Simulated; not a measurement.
Input file:

```yaml
crystal:
  periodic: [false, false, false]
  atoms:
    - {symbol: Si, position_ang: [0.000000, 0.000000, 0.000000]}
    - {symbol: S, position_ang: [0.000000, 0.000000, 2.098000]}
basis:
  gaussian: {orbitals: def2-SVP}
magnetization: {spin_polarized: false}
correlation: {method: ccsdt_q_b, electrons: valence, diis_vectors: 12}
```

```sh
$ dft run in.yaml --threads 1 --pin off --events-out ev --progress --plain --max-ram 2393MiB
```

The program prints:

```
516 factors; integrals over basis functions are off by at most 1.4e-7 eV
mean field evaluation 1: about -18671.6352 eV, gradient 2.1e1 eV
mean field evaluation 2: about -18671.6357 eV, gradient 2.1e1 eV
mean field evaluation 4: about -18673.5294 eV, gradient 1.3e0 eV
mean field evaluation 8: about -18673.5437 eV, gradient 1.5e-4 eV
mean field evaluation 16: about -18673.5427 eV, gradient 1.1e-1 eV
mean field -18673.54370981 eV, -686.2400739528 hartree, gradient 2.5e-6 eV, S^2 0.000000; 0 other end points of the search recorded, 0 dependent functions left out
10 core orbitals not correlated: weight in the atoms' cores, before any rotation towards them, 1.000 or more for the frozen orbitals, at most 0.000 for the correlated occupied ones
reference -18673.54370981 eV, -686.2400739528 hartree; 5, 5 occupied and 21, 21 virtual orbitals, 516 factors
second order -5.65933999 eV of doubles, -0.00000000 eV of singles
cycle   1  -5.82709055 eV  change   -1.7e-1 eV  update   1.5e-1
cycle   2  -6.26247671 eV  change   -4.4e-1 eV  update   1.1e-1
cycle   3  -6.65899095 eV  change   -4.0e-1 eV  update   4.5e-2
cycle   4  -6.62638037 eV  change    3.3e-2 eV  update   1.8e-2
cycle   5  -6.62138407 eV  change    5.0e-3 eV  update   7.8e-3
cycle   6  -6.62776355 eV  change   -6.4e-3 eV  update   2.6e-3
cycle   7  -6.62903080 eV  change   -1.3e-3 eV  update   1.1e-3
cycle   8  -6.62853638 eV  change    4.9e-4 eV  update   3.5e-4
cycle   9  -6.62869280 eV  change   -1.6e-4 eV  update   1.6e-4
cycle  10  -6.62871901 eV  change   -2.6e-5 eV  update   6.9e-5
cycle  11  -6.62870829 eV  change    1.1e-5 eV  update   3.5e-5
cycle  12  -6.62871731 eV  change   -9.0e-6 eV  update   1.1e-5
cycle  13  -6.62872177 eV  change   -4.5e-6 eV  update   3.5e-6
cycle  14  -6.62872108 eV  change    6.9e-7 eV  update   1.5e-6
cycle  15  -6.62872016 eV  change    9.2e-7 eV  update   4.8e-7
perturbative correction -0.01564336 eV, -0.0005748829 hartree
Total energy: -18680.18807333 eV, -686.4842498085 hartree
```

Ran on 1 thread of Arm Neoverse V1, shared host: 2 s wall, 0.11 GiB peak host memory.
